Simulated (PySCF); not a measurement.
Screening by computed properties: pick the candidate that meets the target.

Each SMILES stands for a single optimised conformer of the isolated species, non-relativistic unless stated. Electronic properties by PySCF.

The conformers computed, where there is a choice (atom-mapped SMILES and torsion angles):
- `[NH2:1][SiH2:2][C:3]([NH2:4])=[O:5]`: N1–Si2–C3–N4 -9°, H–N1–Si2–C3 137°, H–N1–Si2–C3 -87°, H–N4–C3–Si2 -1°, H–N4–C3–Si2 -178°
- `[CH3:1][C:2]([CH3:3])([F:4])[S:5]([CH3:6])(=[O:7])=[O:8]`: C1–C2–S5–C6 73°
- `[cH:1]1[cH:2][cH:3][c:4](/[N:5]=[N:6]/[c:7]2[cH:8][cH:9][cH:10][cH:11][cH:12]2)[cH:13][cH:14]1`: C3–C4–N5–N6 180°, N5–N6–C7–C8 0°
- `[CH2:1]=[CH:2][P:3]1[CH:4]=[CH:5]1`: C1–C2–P3–C4 -159°

The conformers of `FC(F)(F)[SiH]1CCOCC1` aren't listed.

(1) Wanted: HOMO energy between -7.1 eV and -6.8 eV (B3LYP/def2-SVPD) and electronic spatial extent ⟨r²⟩ about the centre of nuclear charge above 1400 bohr² (B3LYP/def2-SVPD), at PBE0-D3(BJ)/def2-SVP geometries. Which candidate meets both?
A. `c1cccc(/N=N/c2ccccc2)c1`
B. `CC(C)(F)S(C)(=O)=O`
C. `[GeH3][P]([GeH3])[GeH3]`
D. `N[SiH2]C(N)=O`
E. `O=c1ccc1=O`

(2) Wanted: HOMO–LUMO gap above 5.4 eV (B3LYP/def2-SVPD) and dipole moment below 0.6 D (B3LYP/def2-SVPD), at PBE0-D3(BJ)/def2-SVP geometries. Which candidate meets both?
A. `O=c1ccc1=O`
B. `C1=CPC=C1`
C. `CC(C)(F)S(C)(=O)=O`
D. `c1ccc(/N=N/c2ccccc2)cc1`
E. `ClC1=CC=N[Se]1`
F. `[GeH3][P]([GeH3])[GeH3]`

(3) Wanted: static isotropic polarisability between 76 au and 85 au (B3LYP/def2-SVPD) and lowest singlet excitation above 4 eV (TDDFT B3LYP/def2-SVPD), at PBE0-D3(BJ)/def2-SVP geometries. Which candidate meets both?
A. `FC(F)(F)[SiH]1CCOCC1`
B. `N(=N\c1ccccc1)/c1ccccc1`
C. `O=C1C=CC1=O`
D. `C=CP1C=C1`
E. `[GeH3][P]([GeH3])[GeH3]`
F. `N[SiH2]C(N)=O`
G. `Clc1ccn[se]1`

## Answers

(1) C. Computed values:
```
                species  HOMO energy  electronic spatial extent ⟨r²⟩ about the centre of nuclear charge
     CC(C)(F)S(C)(=O)=O     -8.09 eV                                                         1015 bohr²
             O=c1ccc1=O     -7.28 eV                                                          460 bohr²
[GeH3][P]([GeH3])[GeH3]     -7.01 eV                                                         1880 bohr²
          N[SiH2]C(N)=O     -6.58 eV                                                          590 bohr²
c1cccc(/N=N/c2ccccc2)c1     -6.43 eV                                                         3902 bohr²
```

(2) F. Computed values:
| species | HOMO–LUMO gap | dipole moment |
| --- | --- | --- |
| c1ccc(/N=N/c2ccccc2)cc1 | 3.86 eV | 0.00 D |
| O=c1ccc1=O | 4.52 eV | 4.76 D |
| C1=CPC=C1 | 5.16 eV | 0.72 D |
| ClC1=CC=N[Se]1 | 5.58 eV | 1.32 D |
| [GeH3][P]([GeH3])[GeH3] | 6.52 eV | 0.50 D |
| CC(C)(F)S(C)(=O)=O | 8.09 eV | 3.67 D |

(3) G. Computed values:
```
                species  static isotropic polarisability  lowest singlet excitation
            O=C1C=CC1=O                          50.3 au                    3.17 eV
          N[SiH2]C(N)=O                          61.5 au                    4.65 eV
              C=CP1C=C1                          72.9 au                    4.45 eV
           Clc1ccn[se]1                          79.2 au                    4.99 eV
   FC(F)(F)[SiH]1CCOCC1                          90.1 au                    6.67 eV
[GeH3][P]([GeH3])[GeH3]                         129.6 au                    5.65 eV
N(=N\c1ccccc1)/c1ccccc1                         184.0 au                    2.49 eV
```

Run times: 9 timed runs behind this (TDDFT B3LYP/def2-SVPD; inputs of 8 to 24 atoms) took 17 s to 15 min of wall time each (median 47 s), on 1 to 2 threads of various AMD EPYC, Arm Neoverse and Intel Xeon processors (where recorded). Some hosts were shared with other jobs.
